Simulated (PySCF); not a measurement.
Give a PBE0-D3(BJ)/def2-TZVP geometry of `C#CC#CC#N`.

```
atom  x, y, z in Å
C1    -2.5006    0.4988    0.1909
C2    -1.3195    0.2594    0.1574
C3     0.0087   -0.0061    0.1209
C4     1.1961   -0.2428    0.0884
C5     2.5304   -0.5093    0.0520
N6     3.6639   -0.7360    0.0208
H7    -3.5450    0.7069    0.2193
```

Any rigid rotation of these coordinates is as good. Atoms count from 1 in this order. The 4 C–C bonds span 1.206 Å (C1≡C2, drawn triple) to 1.361 Å (C4–C5, drawn single), a spread of 0.155 Å.

Bonds between heavy atoms (Å): C1≡C2 1.206, C2–C3 1.355, C3≡C4 1.211, C4–C5 1.361, C5≡N6 1.156.

Method: PBE0-D3(BJ)/def2-TZVP geometry optimisation, gas phase in PySCF.

Point group: C∞v (tolerance 0.08 Å). Whether it is a minimum is left open (no frequencies).

On one thread of an Intel Xeon 6975P-C (shared host), this took 58 s wall and 0.70 GiB of memory at its peak. That covers the optimisation of the geometry.
